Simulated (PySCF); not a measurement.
# CH₅ClSi: core binding energies at several levels of theory, part 3 of 3

PySCF 2.14.0. Atoms count from 0. The steps go on from the part before.

**10. X-ray photoelectron lines: SCAN, non-relativistic**

Job settings and geometry (Å):

```
{"job": {"kind": "xps", "x2c": false}, "charge": 0, "multiplicity": 1}
Si    -0.026184     0.736456     0.379981
C      1.860404     0.579860     0.382917
Cl     2.585997     2.067936     1.067586
H     -0.508362     0.924846     1.778183
H     -0.423998     1.902975    -0.458979
H     -0.620189    -0.513890    -0.188044
H      2.259223     0.446384    -0.633260
H      2.196336    -0.271051     0.993283
```

With the program's defaults for keys left out, this is: delta-SCF UKS SCAN, pcX-2 on the ionised atom, pcseg-1 elsewhere, non-relativistic.

The program printed:

```text
ground state, core basis on atom 0 (Si), 117 functions
  cycle   1  E = -790.82158620  |g| = 3.53e-01
  cycle   2  E = -790.82315304  |g| = 2.13e-01
  cycle   3  E = -790.83225348  |g| = 1.05e-01
  cycle   4  E = -790.83494828  |g| = 3.64e-02
  cycle   5  E = -790.83531537  |g| = 5.44e-03
  cycle   6  E = -790.83532609  |g| = 8.02e-04
  cycle   7  E = -790.83532520  |g| = 2.35e-04
  E(ground) = -790.82974352 Eh
hole in Si 1s of atom 0
  cycle   1  E = -722.06951591  |g| = 4.32e+00
  cycle   2  E = -722.26920557  |g| = 2.06e+00
  cycle   3  E = -722.87280117  |g| = 6.30e-01
  cycle   4  E = -723.08638907  |g| = 2.20e-01
  cycle   5  E = -723.11310021  |g| = 8.24e-02
  cycle   6  E = -723.11625532  |g| = 3.51e-02
  cycle   7  E = -723.11686789  |g| = 9.89e-03
  cycle   8  E = -723.11692515  |g| = 2.53e-03
  cycle   9  E = -723.11692987  |g| = 5.50e-04
  cycle  10  E = -723.11693004  |g| = 1.56e-04
  E(ion) = -723.11741768 Eh   <S^2> = 0.7525   hole on atom = 1.000   binding energy = 1842.546 eV
hole in Si 2p of atom 0
  cycle   1  E = -786.55988619  |g| = 1.22e+00
  cycle   2  E = -786.48926342  |g| = 1.02e+00
  cycle   3  E = -786.84874743  |g| = 2.06e-01
  cycle   4  E = -786.87385189  |g| = 7.65e-02
  cycle   5  E = -786.87657119  |g| = 4.00e-02
  cycle   6  E = -786.87745015  |g| = 1.04e-02
  cycle   7  E = -786.87750497  |g| = 2.97e-03
  cycle   8  E = -786.87751008  |g| = 4.71e-04
  E(ion) = -786.88291644 Eh   <S^2> = 0.7521   hole on atom = 1.002   binding energy = 107.399 eV
  2p3/2 = 107.200 eV   2p1/2 = 107.816 eV
ground state, core basis on atom 1 (C), 106 functions
  cycle   1  E = -790.80188245  |g| = 4.47e-02
  cycle   2  E = -790.80193251  |g| = 2.03e-02
  cycle   3  E = -790.80202732  |g| = 9.74e-03
  cycle   4  E = -790.80204941  |g| = 4.06e-03
  cycle   5  E = -790.80205075  |g| = 3.14e-04
  E(ground) = -790.83647886 Eh
hole in C 1s of atom 1
  cycle   1  E = -779.50329331  |g| = 1.50e+00
  cycle   2  E = -778.46325820  |g| = 2.03e+00
  cycle   3  E = -779.98934918  |g| = 4.30e-01
  cycle   4  E = -780.06217409  |g| = 1.68e-01
  cycle   5  E = -780.07781761  |g| = 3.23e-02
  cycle   6  E = -780.07840920  |g| = 8.33e-03
  cycle   7  E = -780.07846287  |g| = 3.58e-03
  cycle   8  E = -780.07847576  |g| = 1.60e-03
  cycle   9  E = -780.07848131  |g| = 5.83e-04
  cycle  10  E = -780.07848184  |g| = 2.55e-04
  E(ion) = -780.10910371 Eh   <S^2> = 0.7775   hole on atom = 1.000   binding energy = 291.907 eV
ground state, core basis on atom 2 (Cl), 117 functions
  cycle   1  E = -790.82229863  |g| = 3.20e-02
  cycle   2  E = -790.82231562  |g| = 1.37e-02
  cycle   3  E = -790.82233313  |g| = 9.48e-03
  cycle   4  E = -790.82235483  |g| = 2.72e-03
  cycle   5  E = -790.82235763  |g| = 7.00e-04
  cycle   6  E = -790.82235862  |g| = 8.38e-05
  E(ground) = -790.84243130 Eh
hole in Cl 1s of atom 2
  cycle   1  E = -686.00646078  |g| = 5.42e+00
  cycle   2  E = -686.01780585  |g| = 2.29e+00
  cycle   3  E = -686.63404079  |g| = 1.01e+00
  cycle   4  E = -687.21286628  |g| = 1.82e-01
  cycle   5  E = -687.22756918  |g| = 8.34e-02
  cycle   6  E = -687.23001425  |g| = 3.85e-02
  cycle   7  E = -687.23073434  |g| = 8.45e-03
  cycle   8  E = -687.23078070  |g| = 2.06e-03
  cycle   9  E = -687.23078133  |g| = 6.96e-04
  cycle  10  E = -687.23078309  |g| = 2.48e-04
  E(ion) = -687.25976975 Eh   <S^2> = 0.7527   hole on atom = 1.000   binding energy = 2818.628 eV
hole in Cl 2p of atom 2
  cycle   1  E = -782.76114859  |g| = 1.69e+00
  cycle   2  E = -782.46946000  |g| = 1.40e+00
  cycle   3  E = -783.12468223  |g| = 3.61e-01
  cycle   4  E = -783.20861159  |g| = 1.32e-01
  cycle   5  E = -783.21427118  |g| = 8.16e-02
  cycle   6  E = -783.21759835  |g| = 8.77e-03
  cycle   7  E = -783.21764963  |g| = 2.41e-03
  cycle   8  E = -783.21765036  |g| = 6.22e-04
  cycle   9  E = -783.21765206  |g| = 3.43e-04
  E(ion) = -783.24686223 Eh   <S^2> = 0.7516   hole on atom = 1.001   binding energy = 206.686 eV
  2p3/2 = 206.076 eV   2p1/2 = 207.703 eV
```

Wall time 12 s (1 thread of Arm Neoverse V2, shared host); peak memory 0.42 GiB.

Binding energies by hole, beside the orbital energy of the ground state; the difference holds orbital relaxation and, for a density functional, its self-interaction error:

| hole | stands for | environment | ΔSCF (eV; 2p as the shell's mean) | −ε (eV) | ⟨S²⟩ |
| --- | --- | --- | --- | --- | --- |
| Si1s on Si0 | Si0 | silicon bonded to C, 3 H | 1842.55 | 1789.4 | 0.752 |
| Si2p on Si0 | Si0 | silicon bonded to C, 3 H | 107.40 | 96.5 | 0.752 |
| C1s on C1 | C1 | sp3 CH2 bonded to Cl and Si | 291.91 | 275.1 | 0.778 |
| Cl1s on Cl2 | Cl2 | chlorine bonded to C | 2818.63 | 2753.6 | 0.753 |
| Cl2p on Cl2 | Cl2 | chlorine bonded to C | 206.62 | 193.3 | 0.752 |

With the spin-orbit splitting: Si0 2p3/2 107.20, 2p1/2 107.82 eV; Cl2 2p3/2 206.08, 2p1/2 207.70 eV. The table gives each 2p level as the mean over the whole 2p shell (two parts 2p3/2, one part 2p1/2), which differs a little from the single hole in the log.

**11. Results**

The summary covers parts 1 to 3.

| quantity | value |
| --- | --- |
| point group | Cs |
| rotational constants (main isotopes) | 21.68, 3.18, 2.92 GHz |
| Si1s binding energies, SCAN/pcX-2 | Si0 1846.89 eV |
| Si2p binding energies, SCAN/pcX-2 | Si0 107.36 eV |
| C1s binding energies, SCAN/pcX-2 | C1 292.01 eV |
| Cl1s binding energies, SCAN/pcX-2 | Cl2 2828.67 eV |
| Cl2p binding energies, SCAN/pcX-2 | Cl2 206.64 eV |
| Si1s binding energies, B3LYP/pcX-2 | Si0 1845.54 eV |
| Si2p binding energies, B3LYP/pcX-2 | Si0 107.33 eV |
| C1s binding energies, B3LYP/pcX-2 | C1 291.95 eV |
| Cl1s binding energies, B3LYP/pcX-2 | Cl2 2826.31 eV |
| Cl2p binding energies, B3LYP/pcX-2 | Cl2 206.21 eV |
| Si1s binding energies, PBE0/pcX-2 | Si0 1844.67 eV |
| Si2p binding energies, PBE0/pcX-2 | Si0 106.97 eV |
| C1s binding energies, PBE0/pcX-2 | C1 291.48 eV |
| Cl1s binding energies, PBE0/pcX-2 | Cl2 2825.70 eV |
| Cl2p binding energies, PBE0/pcX-2 | Cl2 206.03 eV |
| Si1s binding energies, PBE/pcX-2 | Si0 1843.53 eV |
| Si2p binding energies, PBE/pcX-2 | Si0 106.65 eV |
| C1s binding energies, PBE/pcX-2 | C1 291.07 eV |
| Cl1s binding energies, PBE/pcX-2 | Cl2 2824.25 eV |
| Cl2p binding energies, PBE/pcX-2 | Cl2 205.60 eV |
| Si1s binding energies, HF/pcX-2 | Si0 1847.79 eV |
| Si2p binding energies, HF/pcX-2 | Si0 106.81 eV |
| C1s binding energies, HF/pcX-2 | C1 291.78 eV |
| Cl1s binding energies, HF/pcX-2 | Cl2 2829.60 eV |
| Cl2p binding energies, HF/pcX-2 | Cl2 205.98 eV |
| Si1s binding energies, SCAN/pcX-1 | Si0 1846.95 eV |
| Si2p binding energies, SCAN/pcX-1 | Si0 107.50 eV |
| C1s binding energies, SCAN/pcX-1 | C1 292.01 eV |
| Cl1s binding energies, SCAN/pcX-1 | Cl2 2828.68 eV |
| Cl2p binding energies, SCAN/pcX-1 | Cl2 206.73 eV |
| Si1s binding energies, SCAN/def2-TZVP | Si0 1850.74 eV |
| Si2p binding energies, SCAN/def2-TZVP | Si0 107.61 eV |
| C1s binding energies, SCAN/def2-TZVP | C1 292.42 eV |
| Cl1s binding energies, SCAN/def2-TZVP | Cl2 2832.84 eV |
| Cl2p binding energies, SCAN/def2-TZVP | Cl2 207.19 eV |
| Si1s binding energies, SCAN/pcX-2, non-relativistic | Si0 1842.55 eV |
| Si2p binding energies, SCAN/pcX-2, non-relativistic | Si0 107.40 eV |
| C1s binding energies, SCAN/pcX-2, non-relativistic | C1 291.91 eV |
| Cl1s binding energies, SCAN/pcX-2, non-relativistic | Cl2 2818.63 eV |
| Cl2p binding energies, SCAN/pcX-2, non-relativistic | Cl2 206.62 eV |

Single values in the summary come from the first run of each kind that ended normally (SCAN/pcX-2), which need not be the best level. The optimisation took 3 steps and gained 0.057 eV; among the close pairs (by a distance rule), Si0–H5 changed most, from 1.451 to 1.496 Å.
